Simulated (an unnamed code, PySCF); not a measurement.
Molecule: dimethyl(silyl)silane, C₂H₁₀Si₂, net charge 0, singlet state. SMILES: C[SiH]([SiH3])C
Geometry: optimised at B3LYP-D3(BJ)/def2-TZVP (unnamed code).

Wanted: enthalpy of formation at 298 K, in kcal/mol. Conventions: spin-orbit terms left out; 6-31G* and kin with 6d, 5d where marked; open shells spin-unrestricted; frozen cores in correlated levels; no dispersion term unless named; non-relativistic. Basis-set limits of correlation are two-point, X^-3; Hartree-Fock from the larger set. Ab initio and DFT rows: single points at B3LYP-D3(BJ) geometries (unnamed code), with unscaled harmonic terms from B3LYP/6-31G* (unnamed code) at its own minima, enthalpies of formation by atomisation with measured atoms.

```csv
species,coefficient,"E at M06-2X/6-31G* (5d) (PySCF), Eh","E at PBE0/def2-TZVPD (unnamed code), Eh","H(298 K) - E, kcal/mol"
C[SiH](C)[SiH3],+1,-661.07530,-660.92506,73.58
C atom,-2,-37.82757,-37.80543,-
H atom,-10,-0.49667,-0.50104,-
Si atom,-2,-289.32340,-289.24952,-
```

The atoms take no thermal term, since their enthalpies of formation at 0 K are used: the result is the sum of coefficient times E, plus the molecule's thermal term, plus number times (enthalpy of formation minus H(298) - H(0)) over the atoms. Measured values of the atoms (G2/97 table in ASE), kcal/mol:

```json
[
 {"atom": "C", "number": "2", "enthalpy of formation of the gas at 0 K": "169.98", "H(298) - H(0) of the element's standard state": "0.25"},
 {"atom": "H", "number": "10", "enthalpy of formation of the gas at 0 K": "51.63", "H(298) - H(0) of the element's standard state": "1.01"},
 {"atom": "Si", "number": "2", "enthalpy of formation of the gas at 0 K": "106.60", "H(298) - H(0) of the element's standard state": "0.76"}
]
```

Coupled cluster (unnamed code) is a level with limits of its own, used here on species with T1 under 0.025 (0.045 for open shells) and stable references: CCSD(T)/CBS(aug-cc-pV(T+d)Z,aug-cc-pV(Q+d)Z). Value to compare with, CCSD(T)/CBS(aug-cc-pV(T+d)Z,aug-cc-pV(Q+d)Z) (unnamed code): -12.6 kcal/mol. 1 Eh = 627.5095 kcal/mol.

Problem. Compute it at each level from the table, and compare with CCSD(T)/CBS(aug-cc-pV(T+d)Z,aug-cc-pV(Q+d)Z) (unnamed code).

Solution. 
- M06-2X/6-31G* (5d): the sum of coefficient times E is -1.80666 Eh, or -1133.70 kcal/mol; the thermal terms add 73.58; the atoms' measured terms add 1057.34. Result: -2.8 kcal/mol. Its difference against CCSD(T)/CBS(aug-cc-pV(T+d)Z,aug-cc-pV(Q+d)Z) (unnamed code) is 9.8 kcal/mol.
- PBE0/def2-TZVPD: the sum of coefficient times E is -1.80476 Eh, or -1132.50 kcal/mol; the thermal terms add 73.58; the atoms' measured terms add 1057.34. Result: -1.6 kcal/mol. Its difference against CCSD(T)/CBS(aug-cc-pV(T+d)Z,aug-cc-pV(Q+d)Z) (unnamed code) is 11.0 kcal/mol.
